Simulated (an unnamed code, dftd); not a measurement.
Reaction: CHN (SMILES N#C) + H+ → CH2N+ (SMILES C#[NH+])
Each species at its own B3LYP-D3(BJ)/def2-TZVP minimum (unnamed code).

Property: proton affinity (enthalpy at 298 K, B3LYP-D3(BJ) rigid-rotor harmonic-oscillator terms), positive where energy is released, in kcal/mol. UHF or UKS for unpaired electrons; spin-orbit terms are left out. Correlated methods leave the cores frozen. Rows without X2C or -DK are non-relativistic. CBS(X,Y): correlation extrapolated as X^-3, Hartree-Fock from the larger set (Q,5: extrapolated as (X+1)exp(-9√X)). A bracket is a step between two methods taken in the basis named. The functionals are non-relativistic, so their misses hold any scalar relativity. '+ core + X2C': CCSD(T) terms for core correlation (cc-pwCVTZ) and scalar relativity (cc-pVTZ-DK).

Compared with CCSD(T)/CBS(cc-pVQZ,cc-pV5Z) + [CCSDT(Q) - CCSD(T)]/cc-pVTZ + [CCSDTQ - CCSDT(Q)]/cc-pVDZ + core + X2C (unnamed code): 169.7 kcal/mol.

Costs are rough ratios of core time, to one figure, on one kind of shared machine, summed over the single points of the molecules; atoms, geometries and frequencies are left out. The first row took roughly 2 core seconds; short runs hold start-up time.

```csv
level,program,cost relative to the first row,difference (kcal/mol)
PBE/def2-TZVPD,unnamed code,1,-0.4
r2SCAN-D3(BJ)/def2-TZVPD,unnamed code + dftd3,1,0.5
CAM-B3LYP-D4/def2-TZVPD,unnamed code + dftd4,2,-0.5
CCSDT(Q)/cc-pVDZ,unnamed code,9,1.5
CCSD(T)/cc-pVQZ,unnamed code,10,0.8
"CCSD(T)/CBS(cc-pVTZ,cc-pVQZ)",unnamed code,20,0.4
"CCSD(T)/CBS(cc-pVTZ,cc-pVQZ) + core + X2C",unnamed code,40,0.5
```

The dearest row costs roughly 40 times the first. Costs within a factor of two don't rank. The table holds for this case alone.
